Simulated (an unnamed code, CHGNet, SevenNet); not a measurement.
**TlInTe₂ (I4/mcm, No. 140): properties by level of theory**

```tsv
level (code)	lattice parameter a (Å)	lattice parameter c (Å)
CHGNet 0.3.0	[?]	7.788
CHGNet-r²SCAN	8.610	[?]
SevenNet-l3i5	[?]	7.300
PBE (unnamed code)	8.710	[?]
r²SCAN+rVV10 (unnamed code)	8.523	[?]
```

### Question
What belongs in the gaps?

### Answer

- CHGNet 0.3.0, lattice parameter a (Å): 8.601
- CHGNet-r²SCAN, lattice parameter c (Å): 7.706
- SevenNet-l3i5, lattice parameter a (Å): 8.730
- PBE (unnamed code), lattice parameter c (Å): 7.314
- r²SCAN+rVV10 (unnamed code), lattice parameter c (Å): 7.221

Caveats: in this solid, built of chains of InTe₄ tetrahedra with Tl between them, the relaxed cell lies over 5 % above the published volume, where the minimum can be shallow (PBE); the cell comes from a level without a dispersion term, which matters for the spacing of layers, chains or molecules (PBE). The unnamed code's density-functional and Hartree–Fock values are scalar-relativistic unless marked +SOC, with PAW data made under PBE.

Static lattice: no zero-point or thermal effects.
